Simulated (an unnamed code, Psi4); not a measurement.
Approach curve of the dimer CH4 ··· Br2 (SMILES C and BrBr). Monomers: optimised at B3LYP-D3(BJ) (def2-TZVP), held rigid. Orientation: lowest of the rigid-body minima from ten starts at GFN2-xTB. R is the distance of the centres of mass, along which the second monomer moves.

Computed with: MP2/aug-cc-pVQZ = MP2 on RHF/aug-cc-pVQZ, cores with 3d frozen, counterpoise-corrected run with the unnamed code; M06-2X/def2-TZVP, counterpoise-corrected (Psi4); CCSD(T)/aug-cc-pVTZ = CCSD(T) on RHF/aug-cc-pVTZ, cores with 3d frozen, counterpoise-corrected (unnamed code).

Interaction energies in kcal/mol:

```csv
R / Å,MP2/aug-cc-pVQZ,M06-2X/def2-TZVP
4.37,1.96,3.03
4.49,0.81,1.66
4.70,-0.19,0.43
4.95,-0.55,-0.01
5.13,-0.57,-0.07
5.41,-0.47,-0.09
5.66,-0.36,-0.11
6.01,-0.24,-0.12
6.48,-0.13,-0.07
7.07,-0.07,-0.02
8.08,-0.02,0.01
9.48,-0.01,0.00
```

Problem. Estimate the CCSD(T)/aug-cc-pVTZ values at these points.

Solution. 4.37: 2.76; 4.49: 1.41; 4.70: 0.16; 4.95: -0.36; 5.13: -0.44; 5.41: -0.40; 5.66: -0.31; 6.01: -0.21; 6.48: -0.12; 7.07: -0.06; 8.08: -0.02; 9.48: -0.01 (kcal/mol).
